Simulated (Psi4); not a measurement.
# C2H5N (SMILES CC[N]) at U-r2SCAN/6-311+G(d,p)

Aim: the energy change on altering one bond length of C2H5N at U-r2SCAN/6-311+G**, from 2 runs. Input form: a Python script.

The calculation is run with Psi4 1.11.

4 further runs of the same task are left out: 3 that didn't finish, 1 set aside as unsound or not needed.

## Step 1: The system as given

C2H5N has 8 atoms, charge 0, and is taken as a triplet. SMILES: `CC[N]`. The coordinates come from a GFN2-xTB relaxation.

Bond lengths: C1–C2 1.550 Å, C2–N3 1.348 Å, C1–H4 1.086 Å, C1–H5 1.086 Å, C1–H6 1.086 Å, C2–H7 1.109 Å, C2–H8 1.109 Å. Some angles: C1–C2–N3 114.3°, C1–C2–H7 108.0°, C1–C2–H8 108.0°, N3–C2–H7 109.8°, N3–C2–H8 109.8°, C2–C1–H4 109.5°, C2–C1–H5 109.5°, C2–C1–H6 109.5°, H7–C2–H8 106.5°, H4–C1–H5 109.7°.

## Step 2: A single-point energy at U-r2SCAN/6-311+G(d,p)

Input file c2h5n.py:

```python
import psi4

psi4.set_memory(1600000000)
psi4.set_num_threads(1)
psi4.set_output_file('c2h5n.out', False)

mol = psi4.geometry("""
0 3
C     -0.83138501     1.11293530    -0.56761704
C      0.75262122    -1.08674370     0.54297501
N      3.22801127    -0.55584404     0.83142280
H     -2.79437582     0.53311064    -0.72796030
H     -0.10542782     1.61393949    -2.42143836
H     -0.69269801     2.74940033     0.66421984
H      0.52364311    -2.74940033    -0.71359838
H     -0.08037005    -1.61739769     2.39201533
units bohr
symmetry c1
no_reorient
no_com
""")

options = {'reference': 'uks', 'puream': True, 'e_convergence': 1e-09, 'd_convergence': 1e-08, 'scf_type': 'pk', 'dft_radial_points': 99, 'dft_spherical_points': 590, 'maxiter': 200}
psi4.set_options(options)

energy_value, wavefunction = psi4.energy("r2scan/6-311+G**", return_wfn=True)
psi4.oeprop(wavefunction, "QUADRUPOLE", "DIPOLE", "MULLIKEN_CHARGES")
print(f'r2scan/6-311+G** energy: {energy_value:.10f} Eh')
```

On the command line:

```bash
$ python c2h5n.py
```

c2h5n.out (excerpt; [...] marks lines left out):

```text
[...]
  Running in c1 symmetry.
[...]
  Nuclear repulsion =   69.599841783691275
[...]
  Multiplicity = 3
[...]
  Nalpha       = 13
  Nbeta        = 11
[...]
    Number of basis functions: 96
[...]
   @UKS iter   1:  -133.45084149822418   -3.01268e-01   8.81329e-03 DIIS/ADIIS
[...]
   @UKS iter  13:  -133.82005837018193   -8.07177e-12   7.28772e-09 DIIS
[...]
   @S^2 Observed:                2.012059557E+00
[...]
    Orbital Energies [Eh]
    ---------------------
    Alpha Occupied:
       1A    -14.197604     2A    -10.070044     3A    -10.044629
       4A     -0.879754     5A     -0.701090     6A     -0.564296
       7A     -0.459090     8A     -0.419544     9A     -0.379156
      10A     -0.360437    11A     -0.333442    12A     -0.241761
      13A     -0.239939
    Alpha Virtual:
      14A      0.019376    15A      0.045077    16A      0.056513
      17A      0.062321    18A      0.090778    19A      0.097737
      20A      0.107456    21A      0.122980    22A      0.143133
      23A      0.153134    24A      0.164998    25A      0.168216
[...]
  @UKS Final Energy:  -133.82005837018193
   => Energetics <=
    Nuclear Repulsion Energy =             69.5998417836912751
    One-Electron Energy =                -317.0538740968834190
    Two-Electron Energy =                 133.1528391566805567
    DFT Exchange-Correlation Energy =     -19.5188652136703311
    Empirical Dispersion Energy =           0.0000000000000000
    VV10 Nonlocal Energy =                  0.0000000000000000
    Total Energy =                       -133.8200583701819255
[...]
 Multipole Moments:
 ------------------------------------------------------------------------------------
     Multipole            Electronic (a.u.)      Nuclear  (a.u.)        Total (a.u.)
 ------------------------------------------------------------------------------------
 L = 1.  Multiply by 2.5417464519 to convert [e a0] to [Debye]
 Dipole X            :        -19.9238736           18.9742676           -0.9496061
 Dipole Y            :          3.0795623           -3.2041062           -0.1245440
 Dipole Z            :         -5.0048601            4.8653455           -0.1395146
 Magnitude           :                                                    0.9678467
 L = 2.  Multiply by 1.3450342976 to convert [e a0^2] to [Debye ang]
 Quadrupole XX       :       -108.1402640           89.0663790          -19.0738850
 Quadrupole XY       :         28.0626495          -27.8930843            0.1695652
[...]
  Mulliken Charges: (a.u.)
   Center  Symbol    Alpha    Beta     Spin     Total
       1     C     3.26081  3.16363  0.09718 -0.42443
       2     C     3.04200  3.26094 -0.21894 -0.30294
       3     N     4.47762  2.61374  1.86388 -0.09136
       4     H     0.42784  0.41694  0.01091  0.15522
       5     H     0.41695  0.42043 -0.00348  0.16262
       6     H     0.41695  0.42044 -0.00348  0.16261
       7     H     0.47892  0.35194  0.12698  0.16914
       8     H     0.47891  0.35194  0.12697  0.16915
   Total alpha = 13.00000, Total beta = 11.00000, Total charge = -0.00000
```

Standard output:

```text
Memory set to   1.490 GiB by Python driver.
  Threads set to 1 by Python driver.
r2scan/6-311+G** energy: -133.8200583702 Eh
```

Wall time 1.8 min (1 thread of Intel Xeon Platinum 8375C at 2.90GHz (Ice Lake), shared host); peak memory 0.87 GiB.

## Step 3: The distorted shape: energy and forces at U-r2SCAN/6-311+G(d,p)

Input file c2h5n.xyz:

```xyz
8
C2H5N
C     -2.011829     0.251817    -0.483535
C     -1.173609    -0.912203     0.104165
N      1.708190    -0.294140     0.439970
H     -3.050599    -0.055013    -0.568385
H     -1.627669     0.516937    -1.464535
H     -1.938439     1.117797     0.168325
H     -1.294779    -1.792043    -0.560785
H     -1.614409    -1.193013     1.082635
```

Input file run.py:

```python
import psi4

psi4.set_memory(1600000000)
psi4.set_num_threads(1)
psi4.set_output_file('psi4.out', False)

with open('c2h5n.xyz') as f:
    atoms = ''.join(f.readlines()[2:])
geom = psi4.geometry('0 3\n' + atoms + 'symmetry c1\nno_reorient\nno_com')

options = {'reference': 'uks', 'puream': True, 'e_convergence': 1e-09, 'd_convergence': 1e-08, 'scf_type': 'pk', 'dft_radial_points': 99, 'dft_spherical_points': 590, 'maxiter': 200}
psi4.set_options(options)

energy_value = psi4.gradient("r2scan/6-311+G**")
print('gradient / Eh bohr^-1')
print(energy_value.np.round(6))
```

On the command line:

```bash
$ python run.py
```

psi4.out (excerpt; [...] marks lines left out):

```text
[...]
  Running in c1 symmetry.
[...]
  Nuclear repulsion =   54.486809907744195
[...]
  Multiplicity = 3
[...]
  Nalpha       = 13
  Nbeta        = 11
[...]
    Number of basis functions: 96
[...]
   @UKS iter   1:  -132.77495347557343   -2.10378e-01   1.14344e-02 ADIIS/DIIS
[...]
   @UKS iter  15:  -133.69281053470209   -7.64544e-12   8.00008e-09 DIIS
[...]
   @S^2 Observed:                2.890020984E+00
[...]
  @UKS Final Energy:  -133.69281053470209
   => Energetics <=
    Nuclear Repulsion Energy =             54.4868099077441954
    One-Electron Energy =                -287.0710746849983366
    Two-Electron Energy =                 118.2672529986108003
    DFT Exchange-Correlation Energy =     -19.3757987560587601
    Empirical Dispersion Energy =           0.0000000000000000
    VV10 Nonlocal Energy =                  0.0000000000000000
    Total Energy =                       -133.6928105347020903
[...]
 Multipole Moments:
 ------------------------------------------------------------------------------------
     Multipole            Electronic (a.u.)      Nuclear  (a.u.)        Total (a.u.)
 ------------------------------------------------------------------------------------
 L = 1.  Multiply by 2.5417464519 to convert [e a0] to [Debye]
 Dipole X            :         30.9917878          -31.5228862           -0.5310984
 Dipole Y            :         14.0139149          -14.0342986           -0.0203837
 Dipole Z            :          0.9231827           -1.0188931           -0.0957104
 Magnitude           :                                                    0.5400384
[...]
  -Total Gradient:
     Atom            X                  Y                   Z
    ------   -----------------  -----------------  -----------------
       1       -0.037587904356     0.008814564972    -0.010430635139
       2        0.060466145332     0.005774705364     0.009771722551
       3        0.006807594365     0.001386902373     0.000820696460
       4        0.005865014791     0.002555332766     0.000161242688
       5        0.002383045885    -0.003279786293     0.005207819142
       6        0.003585417978    -0.005513225375    -0.000884713802
       7       -0.020453160219    -0.005473352368    -0.003975320919
       8       -0.021088874610    -0.004255375219    -0.000678995836
[...]
```

On the terminal:

```text
Memory set to   1.490 GiB by Python driver.
  Threads set to 1 by Python driver.
gradient / Eh bohr^-1
[[-0.037588  0.008815 -0.010431]
 [ 0.060466  0.005775  0.009772]
 [ 0.006808  0.001387  0.000821]
 [ 0.005865  0.002555  0.000161]
 [ 0.002383 -0.00328   0.005208]
 [ 0.003585 -0.005513 -0.000885]
 [-0.020453 -0.005473 -0.003975]
 [-0.021089 -0.004255 -0.000679]]
```

It took 1.9 min on 1 thread of Intel Xeon Platinum 8375C at 2.90GHz (Ice Lake), shared host; peak memory 0.84 GiB.

## Step 4: What came out

Level: U-r2SCAN/6-311+G**.

| quantity | value |
| --- | --- |
| first shape: total energy | -133.82006 Eh |
| first shape: dipole moment | 2.46 D |
| first shape: HOMO energy (highest over α and β) | -6.53 eV |
| first shape: LUMO energy (lowest over α and β) | -2.75 eV |
| first shape: ⟨S²⟩ | 2.012 |
| distorted shape: total energy | -133.69281 Eh |
| distorted shape: dipole moment | 1.37 D |
| distorted shape: HOMO energy (highest over α and β) | -6.31 eV |
| distorted shape: LUMO energy (lowest over α and β) | -2.78 eV |
| distorted shape: ⟨S²⟩ | 2.890 |
| distorted shape: largest force on an atom | 3.164 eV/Å |
| energy change with the C2–N3 bond stretched from 1.348 to 2.966 Å | 3.463 eV |

In words: With the C2–N3 bond stretched from 1.348 to 2.966 Å the energy rises by 3.46 eV (80 kcal/mol). The first shape isn't relaxed at this level, so the change isn't measured from a minimum. ⟨S²⟩ (distorted shape) is 2.89 where a pure triplet has 2.00: the reference is spin-contaminated.
